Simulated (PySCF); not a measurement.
# SMILES CCCCS, C4H10S

Geometry (Å), atoms numbered from 1 in this order:
```xyz
15

C    -1.9498    0.7265    0.8819
C    -1.0552   -0.0551   -0.0645
C     0.4164    0.0371    0.3097
C     1.3058   -0.7523   -0.6305
S     3.0633   -0.7341   -0.1933
H    -1.8605    0.3527    1.9054
H    -3.0001    0.6550    0.5915
H    -1.6790    1.7858    0.8940
H    -1.1931    0.3105   -1.0885
H    -1.3596   -1.1079   -0.0746
H     0.7292    1.0877    0.3066
H     0.5670   -0.3222    1.3328
H     1.1890   -0.4122   -1.6620
H     1.0350   -1.8117   -0.6142
H     3.2536    0.5850   -0.3564
```

The calculation used PySCF, quadratic response CAM-B3LYP/def2-TZVPD first hyperpolarisability, Taylor convention, gas phase. Geometry: PBE0-D3(BJ)/def2-TZVP.

Q: Give the tensor of the static β(0;0,0) in the axes of these coordinates.

A: In au, Taylor convention; rows are the first index (the induced dipole):
|  | xx | yy | zz | xy | xz | yz |
| --- | --- | --- | --- | --- | --- | --- |
| x | -113.5 | -27.1 | -45.1 | +22.5 | +29.0 | -4.1 |
| y | +22.5 | -8.2 | +6.2 | -27.1 | -4.1 | -4.4 |
| z | +29.0 | -4.4 | -37.1 | -4.1 | -45.1 | +6.2 |

Norm of βᵢ = ⅓ Σⱼ (βᵢⱼⱼ + βⱼᵢⱼ + βⱼⱼᵢ): 187.3 au, hyper-Rayleigh value 72.4 au.

The PySCF run behind this (15 atoms in its input) took 48 s of wall time on one thread of Arm Neoverse V1, with a peak memory of 1.1 GiB. The host was shared with other jobs, which can slow a run.
